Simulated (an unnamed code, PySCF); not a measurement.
Stretching the C1–N2 bond in CH5N (SMILES CN) (multiplicity 1 held, fragments rigid). Energies count from the point at 1.462 Å.
Geometry at that point (charge 0, multiplicity 1):
```xyz
7

C     -0.7001     0.0675     0.0714
N      0.7368    -0.0489    -0.1749
H     -1.2330    -0.6314    -0.5754
H     -1.0303     1.0721    -0.1979
H     -1.0141    -0.1246     1.1067
H      1.0662    -0.9784     0.0564
H      1.2540     0.5997     0.4061
```

Restricted levels (R-, RO-) in cc, def2 and unpolarised 6-31G sets keep to the state of the molecule at rest. Unrestricted levels (U-) break spin symmetry where that is lower. Curves can end on different states.

Rows in 6-31G* carry no dispersion term and start afresh at each structure (6-31G* with six Cartesian d functions).

Run with the unnamed code (Gaussian orbitals); PySCF for 6-31G* rows. Each number belongs to the level named beside it.

**Question.** One of these levels gives 132.50 kcal/mol for the energy at R = 4.680 Å. Which one is it?
A. R-PBE/cc-pVTZ
B. U-B3LYP/cc-pVTZ
C. R-HF/6-31G*

**Answer.** A, R-PBE/cc-pVTZ. The others give 217.25 (R-HF/6-31G*), 96.29 (U-B3LYP/cc-pVTZ)

Doubts at one or more of the structures used: a restricted determinant that unrestricted orbitals would lower (R-HF/6-31G*, R-PBE/cc-pVTZ); a spin-contaminated determinant (U-B3LYP/cc-pVTZ).

The unnamed code is a first-principles code.
